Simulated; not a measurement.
Born–Oppenheimer molecular dynamics of AlClFH3 (6 atoms, charge 0, multiplicity 1). It starts at the highest image of a converged band, a first-order saddle point between two minima.

All numbers below come from RKS PBE0-D4/6-31G* in the program.

| Property | Result |
| --- | --- |
| ensemble | NVE (velocity Verlet) |
| time step | 0.5 fs |
| steps asked | 200 |
| starting velocities drawn for | 300 K |
| seed | 7852 |

Frames 1 fs apart, positions in Å.

Velocities at 45.0 fs (Å/ps):

```
Al -2.27 -3.46 3.13
Cl 3.95 4.32 -2.94
H 18.63 8.48 -5.79
H 10.46 7.36 -4.38
H -5.08 -0.26 -8.35
F -5.42 -3.97 2.02
```

```xyz
6
Properties=species:S:1:pos:R:3 time_fs=45.0 energy_less_start_eV=-0.048 T=393
Al -0.682 -0.178 -0.088
Cl 1.536 1.139 -0.583
H -1.015 -0.986 -1.409
H -1.614 0.931 0.563
H 1.816 0.252 0.306
F 0.299 -0.919 1.065
6
Properties=species:S:1:pos:R:3 time_fs=46.0 energy_less_start_eV=-0.053 T=402
Al -0.684 -0.182 -0.085
Cl 1.540 1.143 -0.586
H -0.996 -0.978 -1.415
H -1.603 0.939 0.558
H 1.811 0.250 0.299
F 0.294 -0.923 1.067
6
Properties=species:S:1:pos:R:3 time_fs=47.0 energy_less_start_eV=-0.058 T=412
Al -0.686 -0.185 -0.082
Cl 1.544 1.147 -0.589
H -0.975 -0.969 -1.423
H -1.593 0.948 0.551
H 1.808 0.247 0.295
F 0.288 -0.927 1.069
6
Properties=species:S:1:pos:R:3 time_fs=48.0 energy_less_start_eV=-0.062 T=419
Al -0.689 -0.189 -0.078
Cl 1.548 1.152 -0.592
H -0.954 -0.960 -1.431
H -1.582 0.958 0.544
H 1.805 0.242 0.293
F 0.283 -0.931 1.071
6
Properties=species:S:1:pos:R:3 time_fs=49.0 energy_less_start_eV=-0.063 T=422
Al -0.692 -0.192 -0.075
Cl 1.552 1.156 -0.595
H -0.932 -0.952 -1.440
H -1.573 0.969 0.535
H 1.803 0.237 0.292
F 0.278 -0.935 1.073
6
Properties=species:S:1:pos:R:3 time_fs=50.0 energy_less_start_eV=-0.061 T=419
Al -0.694 -0.195 -0.071
Cl 1.555 1.160 -0.598
H -0.909 -0.943 -1.450
H -1.564 0.981 0.525
H 1.801 0.234 0.291
F 0.273 -0.940 1.075
6
Properties=species:S:1:pos:R:3 time_fs=51.0 energy_less_start_eV=-0.058 T=413
Al -0.697 -0.199 -0.068
Cl 1.559 1.165 -0.601
H -0.886 -0.935 -1.460
H -1.556 0.994 0.515
H 1.799 0.233 0.288
F 0.269 -0.944 1.076
6
Properties=species:S:1:pos:R:3 time_fs=52.0 energy_less_start_eV=-0.055 T=406
Al -0.700 -0.202 -0.064
Cl 1.563 1.169 -0.604
H -0.864 -0.928 -1.470
H -1.549 1.007 0.504
H 1.798 0.234 0.283
F 0.264 -0.948 1.078
6
Properties=species:S:1:pos:R:3 time_fs=53.0 energy_less_start_eV=-0.050 T=397
Al -0.703 -0.205 -0.061
Cl 1.567 1.173 -0.607
H -0.841 -0.920 -1.479
H -1.544 1.020 0.493
H 1.796 0.239 0.277
F 0.260 -0.953 1.080
6
Properties=species:S:1:pos:R:3 time_fs=54.0 energy_less_start_eV=-0.045 T=386
Al -0.706 -0.208 -0.058
Cl 1.571 1.177 -0.610
H -0.819 -0.912 -1.486
H -1.539 1.033 0.481
H 1.795 0.245 0.269
F 0.256 -0.957 1.082
6
Properties=species:S:1:pos:R:3 time_fs=55.0 energy_less_start_eV=-0.037 T=371
Al -0.709 -0.211 -0.054
Cl 1.574 1.180 -0.612
H -0.797 -0.904 -1.492
H -1.535 1.044 0.469
H 1.794 0.253 0.261
F 0.251 -0.962 1.084
6
Properties=species:S:1:pos:R:3 time_fs=56.0 energy_less_start_eV=-0.027 T=353
Al -0.712 -0.214 -0.051
Cl 1.578 1.184 -0.615
H -0.777 -0.896 -1.495
H -1.532 1.054 0.457
H 1.795 0.261 0.253
F 0.247 -0.966 1.086
```

Of the whole run (100 fs, mean temperature of the second half 273 K): The conserved energy stayed within 0.017 meV per atom of its start (net change 0.0018 meV per atom), so the integration is sound. A run of 0.1 ps of so small a system gives no equilibrium averages. The orbitals stay closed-shell, which can raise the energy where a bond breaks towards radicals; this wasn't checked here.

The run took 7 min on 1 thread of Intel(R) Xeon(R) Platinum 8259CL CPU @ 2.50GHz (Skylake/Cascade Lake) (shared host), peak memory 0.18 GiB.
